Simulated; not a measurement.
## Molecular dynamics of C2H3NO

The input (input.yaml):

```yaml
crystal:
  periodic: [false, false, false]
  atoms:
    - { symbol: "N", position_ang: [-0.524416, 0.967336, -0.484146] }
    - { symbol: C, position_ang: [0.451964, 0.14836, 0.271606] }
    - { symbol: C, position_ang: [0.58221, -1.163245, 0.130418] }
    - { symbol: O, position_ang: [0.723899, -2.359394, -0.05089] }
    - { symbol: H, position_ang: [-1.104921, 0.298717, -1.057188] }
    - { symbol: H, position_ang: [-1.211484, 1.349194, 0.223887] }
    - { symbol: H, position_ang: [1.143849, 0.691033, 0.920614] }
magnetization:
  spin_polarized: true
basis:
  gaussian: { orbitals: STO-3G }
hamiltonian:
  xc: cam_b3lyp
  dispersion: d4
md:
  timestep: 1.0
  n_steps: 100
  ensemble: nvt_langevin
  temperature: 700.0
  initial_velocities: maxwell_boltzmann
  seed: 406488
  friction: 0.05
```

Launched with:

```bash
$ dft run input.yaml --threads 1 --pin off --max-ram 2048MiB --backend cpu --events-out ev --progress --plain --runs-dir out
```

It starts from a relaxed structure.

Output, in part (step lines, the closing report, with atoms numbered from 0):

```
md step     0: t =     0.00 fs  T =   600.0 K  F+E_penalty+E_count = -5580.25463466 eV  E_kin = 0.542892 eV  (27 SCF iters)
[... lines left out ...]
Total energy: -5579.83874337 eV, -205.0552916682 hartree
Atom 0 at    -0.657476     1.219698    -0.526751 Å, force    -1.620409     0.498178    -0.898536 eV/Å
Atom 1 at     0.302501     0.488061     0.270443 Å, force     3.358218    -3.848798     0.902344 eV/Å
Atom 2 at     0.486819    -0.881839     0.073443 Å, force    -0.442903     3.412053     0.600143 eV/Å
Atom 3 at     0.680149    -2.078380    -0.009248 Å, force    -0.081538    -0.167424     0.011423 eV/Å
Atom 4 at    -1.318279     0.487018    -0.900180 Å, force     0.413587    -0.300225    -0.644054 eV/Å
Atom 5 at    -1.372215     1.690925     0.086189 Å, force     0.461544     0.667175     0.801963 eV/Å
Atom 6 at     1.267203     0.957407     0.701524 Å, force    -2.088499    -0.260959    -0.773283 eV/Å
Dipole moment:    -0.217316    -0.016941     0.155911 e Å
```

The steps, from the saved trajectory:

```csv
time (fs),T (K),potential energy less start (eV)
0.0,600,0.000
3.0,625,0.133
6.0,313,0.423
9.0,297,0.523
12.0,401,0.411
15.0,405,0.316
18.0,366,0.284
21.0,377,0.271
24.0,557,0.283
27.0,388,0.376
30.0,547,0.357
33.0,345,0.367
36.0,532,0.233
39.0,805,0.179
42.0,477,0.236
45.0,486,0.328
48.0,432,0.338
51.0,331,0.285
54.0,408,0.160
57.0,464,0.257
60.0,501,0.426
63.0,522,0.370
66.0,449,0.367
69.0,662,0.265
72.0,779,0.227
75.0,558,0.370
78.0,592,0.302
81.0,407,0.418
84.0,492,0.452
87.0,662,0.252
90.0,628,0.347
93.0,566,0.373
96.0,691,0.280
99.0,701,0.461
```

All steps were run. The mean temperature of the second half is 20 % below the set value. A run of 0.1 ps of so small a system gives no equilibrium averages. Limits of this set-up: minimal basis.

The same pairs are bonded in the first frame and the last. Pairs count as bonded within 1.25 times the sum of covalent radii (0.12 Å more for H–H).

Last frame:

```xyz
7
Properties=species:S:1:pos:R:3
N -0.657 1.220 -0.527
C 0.302 0.488 0.270
C 0.487 -0.882 0.073
O 0.680 -2.078 -0.009
H -1.318 0.487 -0.900
H -1.372 1.691 0.086
H 1.267 0.957 0.702
```

Time of the run: 6.7 min on 1 CPU thread of a shared host.
